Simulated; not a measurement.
H$_{2}$O$_{2}$, charge -1, doublet, at the geometry of the source list (a state made from the parent by changing its charge; the spin is typed, not shown lowest) (a gas-phase anion, which may not be bound at this level); the program with CCSD(T)/6-31G*.

The program was given this input:
Input:
```yaml
crystal:
  periodic: [false, false, false]
  atoms:
    - {symbol: O, position_ang: [-0.63540000, 0.00540000, 0.31800000]}
    - {symbol: O, position_ang: [0.63520000, 0.01270000, -0.31820000]}
    - {symbol: H, position_ang: [-1.23890000, -0.02600000, -0.43600000]}
    - {symbol: H, position_ang: [1.23910000, 0.00790000, 0.43620000]}
basis:
  gaussian:
    orbitals: 6-31G*
total_charge: -1
magnetization: {spin_polarized: true, initial_magnetization: 1}
correlation: {method: ccsd_t, electrons: outside_noble_gas}
accuracy: high
```

It wrote (shortened):

```
Functional definition: HF
634 factors; integrals over basis functions are off by at most 3.3e-9 eV
mean field evaluation 1: about -4096.0774 eV, gradient 1.4e1 eV
mean field evaluation 2: about -4096.0830 eV, gradient 1.4e1 eV
mean field evaluation 4: about -4097.0577 eV, gradient 2.0e0 eV
mean field evaluation 8: about -4097.0979 eV, gradient 2.3e-2 eV
mean field evaluation 16: about -4096.0781 eV, gradient 1.4e1 eV
mean field evaluation 32: about -4097.0979 eV, gradient 2.2e-4 eV
mean field evaluation 64: about -4097.1035 eV, gradient 1.7e-8 eV
mean field evaluation 96: about -4097.1030 eV, gradient 9.4e-2 eV
mean field evaluation 128: about -4093.5066 eV, gradient 1.7e1 eV
mean field evaluation 160: about -4094.5543 eV, gradient 8.0e-3 eV
mean field evaluation 192: about -4094.5543 eV, gradient 6.6e-4 eV
mean field -4097.10350552 eV, -150.5657767115 hartree, gradient 2.1e-8 eV, S^2 0.767438; 13 other end points of the search recorded, 0 dependent functions left out
determinant -4097.10350552 eV, -150.5657767115 hartree, with singles and doubles -4107.65864346 eV, -150.9536708760 hartree
determinant -4097.10316390 eV, -150.5657641572 hartree, with singles and doubles -4107.65863708 eV, -150.9536706417 hartree
determinant -4097.09790710 eV, -150.5655709732 hartree, with singles and doubles -4107.74518988 eV, -150.9568513983 hartree
determinant -4097.09405869 eV, -150.5654295469 hartree, with singles and doubles -4107.72702429 eV, -150.9561838251 hartree
determinant -4096.57599671 eV, -150.5463911202 hartree, with singles and doubles -4107.31124817 eV, -150.9409043348 hartree
determinant -4094.55430584 eV, -150.4720953511 hartree, with singles and doubles -4105.41622702 eV, -150.8712635919 hartree
determinant -4097.10350552 eV, -150.5657767115 hartree, with singles and doubles -4107.72491248 eV, -150.9561062178 hartree
determinant -4097.10316390 eV, -150.5657641572 hartree, with singles and doubles -4107.72491743 eV, -150.9561063997 hartree
determinant -4097.09790710 eV, -150.5655709732 hartree, with singles and doubles -4107.74709365 eV, -150.9569213606 hartree
determinant -4097.09405869 eV, -150.5654295469 hartree, with singles and doubles -4107.74133690 eV, -150.9567098040 hartree
determinant -4096.57599671 eV, -150.5463911202 hartree, with singles and doubles -4107.31126265 eV, -150.9409048667 hartree
2 core orbitals not correlated
reference -4097.09790710 eV, -150.5655709732 hartree; 8, 7 occupied and 24, 25 virtual orbitals, 634 factors
second order -10.35341807 eV of doubles, -0.00000000 eV of singles
cycle   1  -10.64918898 eV  change   -2.4e-6 eV  update   5.3e-6
cycle   2  -10.64919167 eV  change   -2.7e-6 eV  update   5.0e-6
cycle   3  -10.64919361 eV  change   -1.9e-6 eV  update   4.4e-6
cycle   4  -10.64919041 eV  change    3.2e-6 eV  update   3.8e-6
cycle   5  -10.64918901 eV  change    1.4e-6 eV  update   2.0e-6
cycle   6  -10.64919082 eV  change   -1.8e-6 eV  update   7.8e-7
cycle   7  -10.64919142 eV  change   -5.9e-7 eV  update   3.3e-7
cycle   8  -10.64919120 eV  change    2.2e-7 eV  update   2.0e-7
cycle   9  -10.64919108 eV  change    1.2e-7 eV  update   1.2e-7
cycle  10  -10.64919098 eV  change    1.0e-7 eV  update   1.2e-7
cycle  11  -10.64919081 eV  change    1.7e-7 eV  update   1.1e-7
cycle  12  -10.64919075 eV  change    6.1e-8 eV  update   5.7e-8
cycle  13  -10.64919071 eV  change    3.9e-8 eV  update   3.9e-8
cycle  14  -10.64919070 eV  change    1.1e-8 eV  update   2.5e-8
cycle  15  -10.64919070 eV  change    1.3e-9 eV  update   1.3e-8
cycle  16  -10.64919070 eV  change   8.7e-10 eV  update   4.9e-9
cycle  17  -10.64919070 eV  change    1.1e-9 eV  update   2.1e-9
cycle  18  -10.64919070 eV  change   5.0e-10 eV  update   1.8e-9
perturbative correction -0.19861907 eV, -0.0072991164 hartree
Total energy: -4107.94571687 eV, -150.9642206294 hartree
```
